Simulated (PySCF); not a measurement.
**Computed data sheet: `C=COC=O` (vinyl formate)**

Compound: vinyl formate, C₃H₄O₂.
SMILES with atom numbers: `[CH2:1]=[CH:2][O:3][CH:4]=[O:5]` (hydrogens: H6, H7 on C1; H8 on C2; H9 on C4)

Cartesian coordinates in Å at the GFN2-xTB level; atoms count from 1:
```
atom  x, y, z in Å
C1    -1.7175    0.1472   -0.0789
C2    -0.5105   -0.2152   -0.4681
O3     0.6040    0.5102   -0.0946
C4     1.7964    0.1007   -0.5133
O5     2.0323   -0.8499   -1.1965
H6    -1.8693    1.0146    0.5385
H7    -2.5801   -0.4200   -0.3722
H8    -0.2991   -1.0769   -1.0882
H9     2.5573    0.7953   -0.1207
```

Some functional groups and rings: ester and C=C double bond.

GFN2-xTB geometry:

- Point group of the GFN2-xTB geometry: Cs
- Rotational constants A, B, C of the GFN2-xTB geometry: 21.108, 3.183, 2.766 GHz

From CAM-B3LYP/def2-SVPD ground state and vertical TDDFT (core frozen in the response) (PySCF):

- Dipole moment: 1.87 D
- HOMO energy: -9.11 eV
- LUMO energy: 0.32 eV
- HOMO–LUMO gap: 9.43 eV
- Lowest singlet excitation: 5.79 eV (214 nm, f = 0.002)
- Strongest line among the 8 lowest singlet transitions: S2 at 6.62 eV (187 nm, f = 0.426)
- Lowest triplet excitation (Tamm–Dancoff): 4.25 eV
- Static isotropic polarisability: 45.9 au
- Electronic spatial extent ⟨r²⟩ about the centre of nuclear charge: 435 bohr²

**PBE0/pcSseg-1 ground state and GIAO shieldings, non-relativistic (PySCF)**

- Lowest Hirshfeld atomic charge: -0.25 e on O5
- Highest Hirshfeld atomic charge: +0.18 e on C4
- 13C chemical shifts (computed TMS as zero) by class: 161.6 (C4), 147.9 (C2), 104.3 (C1) ppm
- 1H chemical shifts (computed TMS as zero) by class: 8.03 (H9), 8.02 (H8), 5.27 (H6), 5.04 (H7) ppm
- Isotropic shieldings of nuclei other than C and H, by class: -107 (O5), 74 (O3) ppm
- Mayer bond orders between heavy atoms: C1–C2 1.97, C2–O3 0.90, O3–C4 1.10, C4–O5 1.97

B3LYP/pcJ-1 indirect spin-spin coupling, non-relativistic, gas phase (PySCF):

- Largest of the computed one-bond spin–spin couplings (means over like bonds): 13C–1H +234.9 (C4–H9), 13C–1H +196.9 (C2–H8), 13C–1H +173.6 (C1–H7), 13C–1H +163.9 (C1–H6), 13C–13C +97.3 (C1–C2), 17O–13C +37.7 (O3–C4), 17O–13C +27.2 (O5–C4), 17O–13C +23.1 (O3–C2) Hz

Monoisotopic mass from the formula: 72.0211 u.

With B = h/(8π²I), that is 505.379 GHz u Å² over I, the principal moments of inertia are 23.9, 158.8 and 182.7 u Å² (most abundant isotopes). The vertical singlet–triplet gap S1 − T1 is 1.54 eV (TDDFT singlet less Tamm–Dancoff triplet; S1: HOMO−1→LUMO, weight 0.81; T1: HOMO→LUMO, weight 0.71). The largest Löwdin shares of the HOMO are 0.36 on C1, 0.28 on C2, 0.18 on O3 and 0.06 on O5. The polarisability is 6.80 Å³ as a volume (1 au = 0.148185 Å³), or 1.21 au for each of the 38 electrons. No computed singlet falls in the visible range (750 to 380 nm, 1.65 to 3.26 eV); S1 lies 2.53 eV above its blue end. The rotational constants make it an asymmetric top with κ = (2B − A − C)/(A − C) = -0.95, nearer the prolate limit (−1). In atomic units the dipole is 0.74 e·bohr (1 au = 2.5417 D). In wavenumbers S1 is 46700 cm⁻¹ (1 eV = 8065.54 cm⁻¹).

One conformer stands for the species.

Wall time of the runs with 9 atoms in the input: PBE0/pcSseg-1 NMR shielding, 6.2 s; TDDFT CAM-B3LYP/def2-SVPD, 14 s; B3LYP/pcJ-1 indirect spin-spin coupling, 20 s. They ran on one thread (processor not recorded). This isn't a like-for-like benchmark.
